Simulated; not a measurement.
Born–Oppenheimer molecular dynamics of C2H7O (10 atoms, charge 0, multiplicity 2). It starts from a rough guess of a transition structure, not a stationary point.

These are results of UKS BHLYP/6-31G*, not measurements.

```yaml
ensemble: NVE (velocity Verlet)
time_step: 0.5 fs
steps_asked: 150
starting_velocities_drawn_for: 600 K
seed: 61686
```

Frames 0.5 fs apart, positions in Å, forces in eV/Å.

Velocities at 65.0 fs (Å/ps):

```
H -86.11 31.49 -9.40
C 6.50 -2.45 -1.38
C 3.06 0.95 6.67
O -1.83 -1.94 -2.33
H -57.39 24.82 -4.89
H 17.67 -22.16 10.07
H 25.95 4.35 -25.36
H 2.93 -6.04 5.98
H -11.87 -1.84 19.37
H 24.06 17.90 -21.78
```

```xyz
10
Properties=species:S:1:pos:R:3:forces:R:3 time_fs=65.0 energy_less_start_eV=-0.322 T=914
H -4.838 2.603 -1.245 0.76 1.71 -1.85
C 0.703 -0.077 -0.554 0.87 1.14 0.77
C 0.507 -0.134 0.893 1.84 -0.41 1.05
O -0.006 -1.005 -1.171 0.05 -0.72 -2.53
H -5.035 2.161 -0.768 -0.76 -1.71 1.85
H 1.664 0.196 -0.977 -0.30 -0.21 -0.17
H -0.521 -0.078 1.135 -1.16 0.30 0.37
H 1.051 0.655 1.394 -0.10 0.18 0.26
H 0.874 -1.100 1.340 -0.18 0.64 -0.38
H -0.499 -1.436 -0.507 -1.04 -0.92 0.63
10
Properties=species:S:1:pos:R:3:forces:R:3 time_fs=65.5 energy_less_start_eV=-0.290 T=883
H -4.880 2.620 -1.252 0.62 1.51 -1.63
C 0.707 -0.079 -0.554 0.90 1.05 0.82
C 0.509 -0.133 0.896 2.24 -0.55 0.76
O -0.007 -1.006 -1.172 0.71 -0.09 -3.20
H -5.064 2.172 -0.768 -0.62 -1.51 1.63
H 1.673 0.184 -0.973 -0.30 -0.20 -0.20
H -0.510 -0.076 1.123 -1.69 0.35 0.53
H 1.052 0.652 1.398 -0.06 0.25 0.28
H 0.868 -1.100 1.349 -0.16 0.64 -0.42
H -0.488 -1.428 -0.517 -1.65 -1.45 1.42
10
Properties=species:S:1:pos:R:3:forces:R:3 time_fs=66.0 energy_less_start_eV=-0.284 T=878
H -4.921 2.642 -1.262 0.35 0.94 -1.01
C 0.710 -0.079 -0.555 0.89 0.93 0.86
C 0.511 -0.133 0.900 2.46 -0.62 0.50
O -0.008 -1.007 -1.174 1.17 0.38 -3.60
H -5.095 2.179 -0.764 -0.36 -0.94 1.01
H 1.680 0.173 -0.968 -0.28 -0.19 -0.23
H -0.502 -0.072 1.112 -2.04 0.39 0.64
H 1.054 0.650 1.402 -0.03 0.32 0.31
H 0.861 -1.098 1.357 -0.12 0.60 -0.43
H -0.481 -1.424 -0.524 -2.05 -1.81 1.95
10
Properties=species:S:1:pos:R:3:forces:R:3 time_fs=66.5 energy_less_start_eV=-0.304 T=896
H -4.961 2.665 -1.276 0.08 0.22 -0.24
C 0.714 -0.080 -0.555 0.83 0.78 0.90
C 0.514 -0.133 0.904 2.43 -0.61 0.30
O -0.008 -1.008 -1.176 1.33 0.57 -3.57
H -5.127 2.183 -0.758 -0.08 -0.22 0.24
H 1.687 0.160 -0.964 -0.24 -0.16 -0.26
H -0.500 -0.068 1.102 -2.15 0.41 0.69
H 1.055 0.649 1.406 0.00 0.36 0.32
H 0.855 -1.096 1.365 -0.07 0.52 -0.42
H -0.480 -1.424 -0.526 -2.11 -1.86 2.04
10
Properties=species:S:1:pos:R:3:forces:R:3 time_fs=67.0 energy_less_start_eV=-0.340 T=931
H -5.000 2.690 -1.289 -0.14 -0.43 0.46
C 0.718 -0.081 -0.555 0.74 0.61 0.94
C 0.517 -0.133 0.907 2.14 -0.51 0.14
O -0.009 -1.009 -1.179 1.14 0.46 -3.07
H -5.160 2.187 -0.752 0.14 0.43 -0.46
H 1.694 0.148 -0.961 -0.19 -0.13 -0.28
H -0.502 -0.063 1.094 -1.98 0.41 0.68
H 1.056 0.648 1.412 0.01 0.38 0.31
H 0.848 -1.091 1.371 -0.02 0.39 -0.38
H -0.483 -1.428 -0.523 -1.83 -1.61 1.67
10
Properties=species:S:1:pos:R:3:forces:R:3 time_fs=67.5 energy_less_start_eV=-0.378 T=967
H -5.040 2.713 -1.302 -0.27 -0.94 1.00
C 0.722 -0.081 -0.555 0.62 0.42 0.97
C 0.521 -0.133 0.911 1.62 -0.33 0.03
O -0.009 -1.010 -1.182 0.71 0.13 -2.23
H -5.191 2.192 -0.746 0.27 0.94 -1.00
H 1.700 0.135 -0.959 -0.14 -0.10 -0.31
H -0.509 -0.057 1.088 -1.58 0.39 0.62
H 1.057 0.648 1.418 0.01 0.38 0.29
H 0.841 -1.087 1.376 0.05 0.23 -0.33
H -0.490 -1.436 -0.517 -1.29 -1.12 0.95
10
Properties=species:S:1:pos:R:3:forces:R:3 time_fs=68.0 energy_less_start_eV=-0.404 T=991
H -5.081 2.734 -1.312 -0.33 -1.26 1.35
C 0.726 -0.081 -0.555 0.48 0.22 1.00
C 0.525 -0.133 0.915 0.97 -0.07 -0.06
O -0.009 -1.010 -1.186 0.18 -0.27 -1.27
H -5.222 2.199 -0.743 0.33 1.26 -1.35
H 1.706 0.121 -0.957 -0.08 -0.07 -0.33
H -0.520 -0.049 1.083 -1.01 0.35 0.55
H 1.058 0.650 1.425 -0.01 0.36 0.26
H 0.834 -1.081 1.381 0.12 0.03 -0.25
H -0.501 -1.447 -0.507 -0.65 -0.54 0.11
10
Properties=species:S:1:pos:R:3:forces:R:3 time_fs=68.5 energy_less_start_eV=-0.410 T=998
H -5.122 2.752 -1.319 -0.34 -1.41 1.50
C 0.730 -0.082 -0.554 0.33 0.01 1.00
C 0.529 -0.133 0.919 0.27 0.25 -0.14
O -0.009 -1.011 -1.190 -0.30 -0.65 -0.35
H -5.253 2.209 -0.743 0.34 1.41 -1.50
H 1.711 0.108 -0.956 -0.02 -0.04 -0.34
H -0.534 -0.041 1.080 -0.39 0.29 0.47
H 1.059 0.652 1.433 -0.03 0.30 0.21
H 0.827 -1.075 1.385 0.18 -0.17 -0.16
H -0.513 -1.460 -0.498 -0.04 0.01 -0.67
10
Properties=species:S:1:pos:R:3:forces:R:3 time_fs=69.0 energy_less_start_eV=-0.403 T=992
H -5.164 2.766 -1.323 -0.30 -1.39 1.48
C 0.734 -0.082 -0.554 0.18 -0.19 1.00
C 0.533 -0.133 0.922 -0.39 0.59 -0.22
O -0.009 -1.012 -1.194 -0.68 -0.93 0.41
H -5.282 2.223 -0.747 0.30 1.39 -1.48
H 1.717 0.095 -0.956 0.02 -0.01 -0.34
H -0.548 -0.033 1.078 0.22 0.21 0.39
H 1.060 0.654 1.440 -0.07 0.23 0.14
H 0.821 -1.070 1.388 0.24 -0.37 -0.07
H -0.525 -1.472 -0.490 0.46 0.48 -1.31
10
Properties=species:S:1:pos:R:3:forces:R:3 time_fs=69.5 energy_less_start_eV=-0.391 T=981
H -5.207 2.777 -1.323 -0.23 -1.20 1.27
C 0.739 -0.082 -0.553 0.05 -0.39 0.97
C 0.537 -0.133 0.926 -0.96 0.92 -0.28
O -0.010 -1.013 -1.198 -0.93 -1.10 0.99
H -5.311 2.240 -0.754 0.23 1.20 -1.27
H 1.722 0.081 -0.956 0.04 0.02 -0.33
H -0.562 -0.023 1.077 0.76 0.14 0.32
H 1.061 0.658 1.449 -0.10 0.14 0.07
H 0.815 -1.066 1.391 0.29 -0.55 0.02
H -0.536 -1.483 -0.486 0.84 0.83 -1.75
10
Properties=species:S:1:pos:R:3:forces:R:3 time_fs=70.0 energy_less_start_eV=-0.381 T=971
H -5.251 2.785 -1.320 -0.14 -0.82 0.87
C 0.743 -0.083 -0.552 -0.06 -0.58 0.91
C 0.541 -0.133 0.930 -1.41 1.20 -0.34
O -0.010 -1.014 -1.202 -1.04 -1.15 1.38
H -5.340 2.260 -0.764 0.14 0.82 -0.87
H 1.728 0.068 -0.958 0.04 0.04 -0.30
H -0.574 -0.014 1.076 1.20 0.06 0.27
H 1.062 0.662 1.457 -0.13 0.04 -0.01
H 0.810 -1.063 1.395 0.33 -0.69 0.09
H -0.545 -1.492 -0.485 1.08 1.06 -2.00
10
Properties=species:S:1:pos:R:3:forces:R:3 time_fs=70.5 energy_less_start_eV=-0.372 T=962
H -5.295 2.792 -1.315 -0.04 -0.25 0.27
C 0.747 -0.083 -0.550 -0.15 -0.76 0.84
C 0.544 -0.132 0.933 -1.74 1.42 -0.37
O -0.011 -1.016 -1.205 -1.03 -1.09 1.61
H -5.367 2.282 -0.776 0.04 0.25 -0.27
H 1.734 0.054 -0.960 0.02 0.07 -0.26
H -0.583 -0.004 1.076 1.52 -0.02 0.23
H 1.062 0.665 1.466 -0.16 -0.05 -0.09
H 0.806 -1.062 1.398 0.34 -0.75 0.13
H -0.552 -1.498 -0.490 1.20 1.18 -2.08
```

Of the whole run (75 fs, mean temperature of the second half 972 K): The conserved energy stayed within 0.57 meV per atom of its start (net change 0.33 meV per atom), so the integration is sound. The system heated up, since it started high on the potential surface and ran downhill. A run of 0.075 ps of so small a system gives no equilibrium averages.

Run time: 7.2 min on 1 thread of Arm Neoverse V1, on a shared host, peak memory 0.14 GiB.
